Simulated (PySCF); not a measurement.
# C5H12O (3-methyl-1-butanol): levels of theory compared

Wanted: a comparison of 6 runs (BLYP/6-31G*, PBE/6-31G*, SVWN5/6-31G*, r2SCAN/6-31G*, revPBE/6-31G*, CCSD(T)/6-31G*) of C5H12O (3-methyl-1-butanol). 

Program for the calculation: PySCF 2.14.0.

**1. Starting point**

C5H12O has 18 atoms, charge 0, and is taken as a singlet. As SMILES, `CC(C)CCO`. The coordinates come from a GFN2-xTB relaxation. This is one conformer, not always the lowest.

Some bond lengths: C1–C2 1.527 Å, C2–C3 1.526 Å, C2–C4 1.533 Å, C4–C5 1.530 Å, C5–O6 1.408 Å, C1–H7 1.087 Å, C1–H8 1.088 Å, C1–H9 1.088 Å, C2–H10 1.096 Å, C3–H11 1.086 Å, C3–H12 1.089 Å, C3–H13 1.088 Å, C4–H14 1.092 Å, C4–H15 1.095 Å, C5–H16 1.101 Å, C5–H17 1.091 Å. Some angles: C1–C2–C3 110.0°, C1–C2–C4 110.0°, C3–C2–C4 111.5°, C2–C4–C5 113.4°, C4–C5–O6 113.1°, C1–C2–H10 108.8°, C3–C2–H10 108.4°, C4–C2–H10 108.1°, C2–C1–H7 110.5°, C2–C1–H8 110.3°.

**2. The energy at BLYP/6-31G(d) (spherical functions) (run 1)**

The input, geometry.xyz:

```xyz
18

C      0.643620    -0.791730     1.724730
C     -0.178510    -0.214730     0.574110
C     -1.138070    -1.272830     0.035940
C      0.754060     0.309970    -0.524190
C      0.041420     1.181420    -1.560570
O     -0.604170     2.297340    -0.994200
H     -0.009440    -1.150860     2.516580
H      1.249010    -1.626040     1.375490
H      1.307610    -0.039420     2.145690
H     -0.768590     0.628160     0.950250
H     -1.789740    -0.855250    -0.726510
H     -0.584760    -2.104790    -0.396030
H     -1.762750    -1.656540     0.839390
H      1.226560    -0.528120    -1.040030
H      1.547400     0.905150    -0.060670
H      0.770640     1.508160    -2.318400
H     -0.744310     0.618880    -2.067830
H      0.040010     2.791230    -0.473740
```

The input, input.py:

```python
from pyscf import gto, dft

mol = gto.M(
    atom='geometry.xyz',
    max_memory=1860,
    charge=0,
    verbose=3,
    spin=0,
    basis='6-31g*',
)

mf = dft.RKS(mol)
mf.xc = 'blyp'
mf.grids.level = 5
mf.conv_tol = 1e-10
mf.kernel()
if not mf.converged:
    mf = mf.newton().run(mf.mo_coeff, mf.mo_occ)

e_tot = mf.e_tot
print('E = %.10f Eh' % e_tot)
```

Started as:

```
OMP_NUM_THREADS=1 python input.py
```

Log:

```text
converged SCF energy = -272.807038542811
E = -272.8070385428 Eh
```

Run time: 53 s. Hardware: 1 thread of Intel Xeon at 2.70GHz, shared host; peak memory 0.59 GiB.

**3. A single-point energy at PBE/6-31G(d) (spherical functions) (run 2)**

The input, job.py:

```python
from pyscf import gto, dft

molecule = gto.M(
    atom='''
C      1.216266    -1.496153     3.259267
C     -0.337335    -0.405781     1.084911
C     -2.150641    -2.405300     0.067917
C      1.424967     0.585758    -0.990576
C      0.078272     2.232560    -2.949050
O     -1.141716     4.341343    -1.878766
H     -0.017839    -2.174810     4.755647
H      2.360287    -3.072770     2.599299
H      2.471025    -0.074493     4.054766
H     -1.452425     1.187050     1.795712
H     -3.382118    -1.616188    -1.372905
H     -1.105036    -3.977477    -0.748388
H     -3.331115    -3.130407     1.586217
H      2.317862    -0.998002    -1.965372
H      2.924162     1.710486    -0.114650
H      1.456299     2.850009    -4.381141
H     -1.406542     1.169514    -3.907632
H      0.075608     5.274660    -0.895239
''',
    max_memory=1860,
    spin=0,
    unit='bohr',
    verbose=3,
    charge=0,
    basis='6-31g*',
)

calc0 = dft.RKS(molecule, xc='pbe')
calc0.grids.level = 5
calc0.conv_tol = 1e-10
calc0.kernel()
if not calc0.converged:
    calc0 = calc0.newton().run(calc0.mo_coeff, calc0.mo_occ)

energy = calc0.e_tot
print('E = %.10f Eh' % energy)
```

Started as:

```
OMP_NUM_THREADS=1 python job.py
```

Log:

```text
converged SCF energy = -272.592566928734
E = -272.5925669287 Eh
```

Run time: 59 s. Hardware: 1 thread of Intel Xeon at 2.70GHz, shared host; peak memory 0.59 GiB.

Runs 3 to 4 aren't shown in full; the table further down has their settings and results.

**4. The energy at revPBE/6-31G(d) (spherical functions) (run 5)**

The input, input.xyz:

```xyz
18

C      0.643620    -0.791730     1.724730
C     -0.178510    -0.214730     0.574110
C     -1.138070    -1.272830     0.035940
C      0.754060     0.309970    -0.524190
C      0.041420     1.181420    -1.560570
O     -0.604170     2.297340    -0.994200
H     -0.009440    -1.150860     2.516580
H      1.249010    -1.626040     1.375490
H      1.307610    -0.039420     2.145690
H     -0.768590     0.628160     0.950250
H     -1.789740    -0.855250    -0.726510
H     -0.584760    -2.104790    -0.396030
H     -1.762750    -1.656540     0.839390
H      1.226560    -0.528120    -1.040030
H      1.547400     0.905150    -0.060670
H      0.770640     1.508160    -2.318400
H     -0.744310     0.618880    -2.067830
H      0.040010     2.791230    -0.473740
```

The input, run.py:

```python
from pyscf import gto, dft

mol = gto.Mole()
mol.atom = 'input.xyz'
mol.max_memory = 1860
mol.basis = '6-31g*'
mol.charge = 0
mol.verbose = 4
mol.spin = 0
mol.build()

ks = dft.RKS(mol)
ks.xc = 'revpbe'
ks.grids.level = 5
ks.conv_tol = 1e-10
ks.kernel()
if not ks.converged:
    ks = ks.newton().run(ks.mo_coeff, ks.mo_occ)

e_tot = ks.e_tot
print('Final energy', e_tot)
```

Started as:

```
OMP_NUM_THREADS=1 python run.py
```

Log:

```text
PySCF version 2.14.0

[... 90 lines left out ...]
converged SCF energy = -272.869444633335
Final energy -272.8694446333351
```

Run time: 48 s. Hardware: 1 thread of Intel Xeon at 2.70GHz, shared host; peak memory 0.59 GiB.

**5. A single-point energy at CCSD(T)/6-31G(d) (spherical functions) (run 6)**

The input, run.py:

```python
from pyscf import gto, cc

mol = gto.M(
    atom='''
C      1.216266    -1.496153     3.259267
C     -0.337335    -0.405781     1.084911
C     -2.150641    -2.405300     0.067917
C      1.424967     0.585758    -0.990576
C      0.078272     2.232560    -2.949050
O     -1.141716     4.341343    -1.878766
H     -0.017839    -2.174810     4.755647
H      2.360287    -3.072770     2.599299
H      2.471025    -0.074493     4.054766
H     -1.452425     1.187050     1.795712
H     -3.382118    -1.616188    -1.372905
H     -1.105036    -3.977477    -0.748388
H     -3.331115    -3.130407     1.586217
H      2.317862    -0.998002    -1.965372
H      2.924162     1.710486    -0.114650
H      1.456299     2.850009    -4.381141
H     -1.406542     1.169514    -3.907632
H      0.075608     5.274660    -0.895239
''',
    charge=0,
    unit='bohr',
    basis='6-31g*',
    spin=0,
    max_memory=1860,
    verbose=4,
)

mf = mol.RHF()
mf.conv_tol = 1e-10
mf.kernel()
if not mf.converged:
    mf = mf.newton().run(mf.mo_coeff, mf.mo_occ)

mycc = cc.CCSD(mf, frozen=6)
mycc.kernel()
e_t = mycc.ccsd_t()
e_tot = mycc.e_tot + e_t
print('Final energy', e_tot)
```

Started as:

```
OMP_NUM_THREADS=1 python run.py
```

Log:

```text
PySCF version 2.14.0

[... 72 lines left out ...]
converged SCF energy = -271.175516889587
[... 12 lines left out ...]
Init t2, MP2 energy = -272.005957869538  E_corr(MP2) -0.830440979951606
[... 12 lines left out ...]
CCSD converged
[... 2 lines left out ...]
Final energy -272.09838303774677
```

Run time: 2.2 min. Hardware: 1 thread of Intel Xeon at 2.70GHz, shared host; peak memory 1 GiB.

**6. Overview of the runs**

| run | level | integration grid | frozen core orbitals | energy (Eh) | dipole moment (D) of the reference | HOMO energy (eV) | LUMO energy (eV) | wall time |
| --- | --- | --- | --- | --- | --- | --- | --- | --- |
| 1 | BLYP/6-31G* (spherical functions) | 5 | – | -272.807039 | 1.39 | -5.49 | 1.34 | 53 s |
| 2 | PBE/6-31G* (spherical functions) | 5 | – | -272.592567 | 1.42 | -5.61 | 1.34 | 59 s |
| 3 | SVWN5/6-31G* (spherical functions) | 5 | – | -270.530677 | 1.47 | -5.71 | 1.10 | 31 s |
| 4 | r2SCAN/6-31G* (spherical functions) | 5 | – | -272.791823 | 1.49 | -6.05 | 1.91 | 1.8 min |
| 5 | revPBE/6-31G* (spherical functions) | 5 | – | -272.869445 | 1.41 | -5.58 | 1.47 | 48 s |
| 6 | CCSD(T)/6-31G* (spherical functions) | – | 6 | -272.098383 | 1.69 | -11.50 | 5.83 | 2.2 min |

**7. Outcome**

| quantity | value |
| --- | --- |
| run 6: total energy | -272.09838 Eh |
| run 6: dipole moment (Hartree–Fock density) | 1.69 D |
| run 6: HOMO energy (Hartree–Fock orbitals) | -11.50 eV |
| run 6: LUMO energy (Hartree–Fock orbitals) | 5.83 eV |
| run 6: HOMO–LUMO gap (Hartree–Fock orbitals) | 17.33 eV |
| run 6: correlation energy (6 core orbitals frozen) | -922.9 mEh |
| run 6: (T) correction | -23.69 mEh |
| run 6: T1 diagnostic | 0.008 |

In words: Over runs 1, 2, 3, 4, 5 the dipole moment (its size) runs from 1.39 D (BLYP/6-31G*) to 1.49 D (r2SCAN/6-31G*). Over runs 1, 2, 3, 4, 5 the HOMO–LUMO gap runs from 6.81 eV (SVWN5/6-31G*) to 7.96 eV (r2SCAN/6-31G*). Totals of different functionals can't be ranked against each other. All runs together took 7.1 min, the longest 2.2 min.
